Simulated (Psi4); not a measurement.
# r2SCAN/cc-pVDZ run of CH7AlSi (SMILES [CH3][AlH][SiH3])

Aim: the energy change on altering one bond length of CH7AlSi at r2SCAN/cc-pVDZ, from 2 runs. 

The calculation is run with Psi4 1.11.

1 further run of the same task is left out (set aside as unsound or not needed). Runs told in other sessions of the task aren't counted.

### 1 The system as given

The species is CH7AlSi (10 atoms), meant as a singlet with charge 0. As SMILES, `[CH3][AlH][SiH3]`. The coordinates come from a PBE0-D4/def2-TZVP relaxation.

Bond lengths: C1–Al2 1.953 Å, Al2–Si3 2.461 Å, C1–H4 1.096 Å, C1–H5 1.092 Å, C1–H6 1.096 Å, Al2–H7 1.593 Å, Si3–H8 1.494 Å, Si3–H9 1.494 Å, Si3–H10 1.490 Å. Some angles: C1–Al2–Si3 120.6°, C1–Al2–H7 118.9°, Si3–Al2–H7 120.4°, Al2–C1–H4 110.5°, Al2–C1–H5 113.7°, Al2–C1–H6 110.2°, Al2–Si3–H8 110.9°, Al2–Si3–H9 110.7°, Al2–Si3–H10 114.1°, H4–C1–H5 108.0°.

### 2 Energy and gradient at r2SCAN/cc-pVDZ

Input file ch7alsi.in:

```
memory 2200 MB

molecule geom {
  C     -1.428400     0.967200    -0.792400
  Al     0.409100     0.309500    -0.720900
  Si     1.161700    -1.107300     1.145400
  H     -1.909200     0.659300    -1.727500
  H     -2.050600     0.624100     0.036600
  H     -1.438000     2.063000    -0.790400
  H      1.416900     0.709200    -1.887700
  H      0.334900    -2.347600     1.241000
  H      1.000200    -0.395000     2.448500
  H      2.586600    -1.533600     1.050400
  symmetry c1
}

set basis cc-pVDZ
set puream true
set e_convergence 1e-09
set d_convergence 1e-08
set scf_type pk
set dft_radial_points 99
set dft_spherical_points 590

e, wfn = gradient("r2scan", return_wfn=True)
oeprop(wfn, "MAYER_INDICES", "MULLIKEN_CHARGES", "QUADRUPOLE", title="R2SCAN")
```

Command:

```bash
$ psi4 -i ch7alsi.in -o ch7alsi.out -n 1
```

ch7alsi.out:

```text
[...]
  Running in c1 symmetry.
[...]
  Nuclear repulsion =  127.815678252016326
[...]
  Multiplicity = 1
[...]
  Nalpha       = 20
  Nbeta        = 20
[...]
    Number of basis functions: 85
[...]
   @RKS iter   1:  -573.80560174727816   -3.52130e-01   8.85218e-03 ADIIS/DIIS
[...]
   @RKS iter  11:  -574.12782202861126   -5.11591e-12   4.42722e-09 DIIS
[...]
    Orbital Energies [Eh]
    ---------------------
    Doubly Occupied:
       1A    -65.820064     2A    -55.772757     3A    -10.023915
       4A     -5.190406     5A     -4.068733     6A     -3.532327
       7A     -3.532190     8A     -3.531354     9A     -2.612746
      10A     -2.603673    11A     -2.602534    12A     -0.650083
      13A     -0.495546    14A     -0.368577    15A     -0.365330
      16A     -0.359059    17A     -0.314259    18A     -0.313704
      19A     -0.263310    20A     -0.237631
[...]
  @RKS Final Energy:  -574.12782202861126
   => Energetics <=
    Nuclear Repulsion Energy =            127.8156782520163262
    One-Electron Energy =               -1048.1532189379918236
    Two-Electron Energy =                 393.7110715495189766
    DFT Exchange-Correlation Energy =     -47.5013528921546708
    Empirical Dispersion Energy =           0.0000000000000000
    VV10 Nonlocal Energy =                  0.0000000000000000
    Total Energy =                       -574.1278220286112628
[...]
  -Total Gradient:
     Atom            X                  Y                   Z
    ------   -----------------  -----------------  -----------------
       1       -0.003276818040     0.001735863393    -0.000796346289
       2       -0.002285425054     0.001491880507    -0.001146640795
       3        0.000543689084    -0.002218180710     0.003244700724
       4        0.002957879810     0.001394021069     0.005447565554
       5        0.004050870930     0.001769246202    -0.004741631341
       6        0.000383199490    -0.006373323652     0.000267413204
       7       -0.001305964771    -0.000538981139     0.001549696096
       8        0.002249786599     0.003277313809    -0.000421768551
       9        0.000512055192    -0.001744362517    -0.003556987066
      10       -0.003851574602     0.001286618722     0.000037737154
[...]
 Multipole Moments:
 ------------------------------------------------------------------------------------
     Multipole            Electronic (a.u.)      Nuclear  (a.u.)        Total (a.u.)
 ------------------------------------------------------------------------------------
 L = 1.  Multiply by 2.5417464519 to convert [e a0] to [Debye]
 Dipole X            :          2.0667243           -2.4225707           -0.3558464
 Dipole Y            :         -0.1155038            0.3413707            0.2258669
 Dipole Z            :         -0.9517431            0.7769082           -0.1748349
 Magnitude           :                                                    0.4563001
 L = 2.  Multiply by 1.3450342976 to convert [e a0^2] to [Debye ang]
 Quadrupole XX       :       -202.9548827          174.5777510          -28.3771317
 Quadrupole XY       :        116.3410581         -115.6920907            0.6489673
[...]
  Mulliken Charges: (a.u.)
   Center  Symbol    Alpha    Beta     Spin     Total
       1     C     3.15336  3.15336  0.00000 -0.30672
       2    AL     6.28750  6.28750  0.00000  0.42500
       3    SI     7.01902  7.01902  0.00000 -0.03804
       4     H     0.47060  0.47060  0.00000  0.05881
       5     H     0.47212  0.47212  0.00000  0.05576
       6     H     0.47053  0.47053  0.00000  0.05893
       7     H     0.56210  0.56210  0.00000 -0.12419
       8     H     0.52192  0.52192  0.00000 -0.04384
       9     H     0.52194  0.52194  0.00000 -0.04387
      10     H     0.52092  0.52092  0.00000 -0.04183
[...]
```

Run time: 52 s. Hardware: 1 thread of Intel Xeon Platinum 8559C (Emerald Rapids), shared host; peak memory 1.4 GiB.

### 3 The distorted shape, same level

Input file input.in:

```
memory 2200 MB

molecule {
  0 1
  C     -1.379947     0.753499    -1.183350
  Al     0.457553     0.095799    -1.111850
  Si     1.210153    -1.321001     0.754450
  H     -1.860747     0.445599    -2.118450
  H     -2.002147     0.410399    -0.354350
  H     -1.389547     1.849299    -1.181350
  H      1.465353     0.495499    -2.278650
  H      0.383353    -2.561301     0.850050
  H      1.000200    -0.395000     2.448500
  H      2.635053    -1.747301     0.659450
  symmetry c1
}

set basis cc-pVDZ
set reference rks
set puream true
set e_convergence 1e-09
set d_convergence 1e-08
set scf_type pk
set dft_radial_points 99
set dft_spherical_points 590

e_tot, wfn = gradient("r2scan", return_wfn=True)
oeprop(wfn, "QUADRUPOLE", "MULLIKEN_CHARGES", "WIBERG_LOWDIN_INDICES", title="R2SCAN")
print_variables()
```

Command:

```bash
$ psi4 input.in input.out -n 1
```

input.out (excerpt; [...] marks lines left out):

```text
[...]
  Running in c1 symmetry.
[...]
  Nuclear repulsion =  126.361924282538126
[...]
  Multiplicity = 1
[...]
  Nalpha       = 20
  Nbeta        = 20
[...]
    Number of basis functions: 85
[...]
   @RKS iter   1:  -573.77128005788893   -4.02736e-01   8.85142e-03 ADIIS/DIIS
[...]
   @RKS iter  12:  -574.09496540105886   -2.04636e-12   2.65446e-09 DIIS
[...]
  @RKS Final Energy:  -574.09496540105886
   => Energetics <=
    Nuclear Repulsion Energy =            126.3619242825381264
    One-Electron Energy =               -1044.9941937773005520
    Two-Electron Energy =                 391.9538444691315249
    DFT Exchange-Correlation Energy =     -47.4165403754278643
    Empirical Dispersion Energy =           0.0000000000000000
    VV10 Nonlocal Energy =                  0.0000000000000000
    Total Energy =                       -574.0949654010588574
[...]
  -Total Gradient:
     Atom            X                  Y                   Z
    ------   -----------------  -----------------  -----------------
       1       -0.003390978117     0.002351177564    -0.000777582087
       2       -0.001081788853    -0.000655820006    -0.002435905652
       3        0.007120756981    -0.029921807573    -0.044456588064
       4        0.002913226447     0.001385327519     0.005443058557
       5        0.003944444544     0.001721037998    -0.004780082930
       6        0.000172131857    -0.006295314680     0.000184869706
       7       -0.001689813375     0.000035992981     0.001021602228
       8        0.002062267411     0.002439831741    -0.003042257702
       9       -0.006386704995     0.028249930501     0.051053497818
      10       -0.003658445128     0.000643856575    -0.002577334058
[...]
 Multipole Moments:
[...]
  Mulliken Charges: (a.u.)
   Center  Symbol    Alpha    Beta     Spin     Total
       1     C     3.15293  3.15293  0.00000 -0.30586
       2    AL     6.27966  6.27966  0.00000  0.44068
       3    SI     7.02481  7.02481  0.00000 -0.04961
       4     H     0.47046  0.47046  0.00000  0.05908
       5     H     0.47094  0.47094  0.00000  0.05812
       6     H     0.46968  0.46968  0.00000  0.06065
       7     H     0.56059  0.56059  0.00000 -0.12117
       8     H     0.51659  0.51659  0.00000 -0.03318
       9     H     0.53886  0.53886  0.00000 -0.07772
      10     H     0.51549  0.51549  0.00000 -0.03098
[...]
```

Run time: 54 s. Hardware: 1 thread of Intel Xeon Platinum 8559C (Emerald Rapids), shared host; peak memory 1.4 GiB.

### 4 Results

Level: r2SCAN/cc-pVDZ.

```
                                                          quantity          value
                                         first shape: total energy  -574.12782 Eh
                                        first shape: dipole moment         1.16 D
                                          first shape: HOMO energy       -6.47 eV
                                          first shape: LUMO energy       -2.20 eV
                                        first shape: HOMO–LUMO gap        4.27 eV
                             first shape: largest force on an atom     0.333 eV/Å
                                     distorted shape: total energy  -574.09497 Eh
                                    distorted shape: dipole moment         1.43 D
                                      distorted shape: HOMO energy       -6.56 eV
                                      distorted shape: LUMO energy       -2.44 eV
                                    distorted shape: HOMO–LUMO gap        4.12 eV
                         distorted shape: largest force on an atom     3.018 eV/Å
energy change with the Si3–H9 bond stretched from 1.494 to 1.942 Å       0.894 eV
```

With the Si3–H9 bond stretched from 1.494 to 1.942 Å the energy rises by 0.89 eV (20.6 kcal/mol). The first shape isn't relaxed at this level, so the change isn't measured from a minimum. The largest force (first shape) is 0.33 eV/Å: the shape isn't a stationary point for this species at this level. Mulliken charges (first shape) run from -0.31 on C1 to +0.42 on Al2.
